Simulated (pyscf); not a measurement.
**Elimination: H₃C–CH₂–CH₃ (SMILES CCC) → CH₄ (SMILES C) + H₂C=CH₂ (SMILES C=C)**

Gas phase, singlet surface, charge 0. Bonds broken: C1–C2, C3–H9. Bonds formed: C1–H9. Structures and frequencies: ωB97X-D3(BJ)/def2-SVP in PySCF. MP2 and CC: frozen core, UHF for open shells. ΔMP2 is the change of the MP2 total energy from the triple- to the quadruple-zeta basis.

Transition state (Å):

```xyz
11

C      0.2405     1.0394    -0.0698
C     -0.4625    -1.3016     0.2953
C     -1.5285    -0.5847     0.9037
H     -0.4069     0.5931    -0.8132
H      0.9479     1.7912    -0.4579
H      0.5341     0.5722     0.8611
H     -0.5423    -1.6828    -0.7264
H      0.3646    -1.7033     0.8869
H     -1.1841     0.6087     0.7252
H     -1.6059    -0.6566     1.9975
H     -2.5039    -0.6364     0.4002
```

One imaginary mode, 1195i cm⁻¹; descent along it reached the two sides named, in the forms told below.

```tsv
bond	change	reactant side (Å)	saddle	product side
C1–C2	breaks	1.530	2.471	3.6
C3–H9	breaks	1.103	1.255	3.7
C1–H9	forms	2.579	1.687	1.095
```

Electronic energies relative to the reactant's lowest minimum found (kcal/mol):

```tsv
level	barrier	reaction energy	reverse barrier
ωB97X-D3(BJ)/def2-TZVP	114.6	+26.5	88.2
PBE/def2-TZVP	96.9	+23.7	73.2
r²SCAN/def2-TZVP	102.3	+24.9	77.3
B3LYP-D3(BJ)/def2-TZVP	103.4	+22.1	81.3
PBE0-D3(BJ)/def2-TZVP	107.4	+27.9	79.5
M06-2X/def2-TZVP	110.9	+24.8	86.1
ωB97M-D3(BJ)/def2-TZVP	110.2	+24.2	86.0
HF/def2-TZVP	132.4	+19.1	113.2
MP2/def2-QZVPP	104.8	+25.7	79.2
CCSD/def2-TZVPP	110.6	+23.5	87.1
CCSD(T)/def2-TZVPP	103.2	+23.3	79.9
CCSD(T)/def2-TZVPP + ΔMP2(QZVPP)	103.0	+23.4	79.6
```

With CCSD(T)/def2-TZVPP + ΔMP2(QZVPP) energies and thermal terms (ideal gas, 1 atm, RRHO with modes under 100 cm⁻¹ raised to 100, one conformer, R ln 2 for rigid chiral ones), in kcal/mol:

| T (K) | ΔH‡ | ΔG‡ | ΔH | ΔG |
|---|---|---|---|---|
| 298 | 98.1 | 97.7 | +19.9 | +10.1 |
| 600 | 98.5 | 97.2 | +19.9 | +0.1 |
| 900 | 98.8 | 96.5 | +19.3 | -9.7 |
| 1200 | 98.7 | 95.7 | +18.3 | -19.2 |

On the reactant side the descent ends in propane with an eclipsed methyl group (the top of a methyl rotation, not a second minimum), 3.0 kcal/mol over the lowest minimum found and 111.7 kcal/mol under the saddle at ωB97X-D3(BJ). The same reactants have a lower exit, to CH₃• + •H₂C–CH₃ (no saddle counted: cutting one bond costs +96.0 kcal/mol at ωB97M-D3(BJ), against +110.2 kcal/mol here). One saddle was located; it need not be the lowest between these sides. The saddle's energies are those of a restricted solution, which is unstable towards spin polarisation, so biradical character is likely and single-reference numbers are less safe. The CCSD(T) − MP2 part came from the unnamed code, without density fitting, on the same reference.
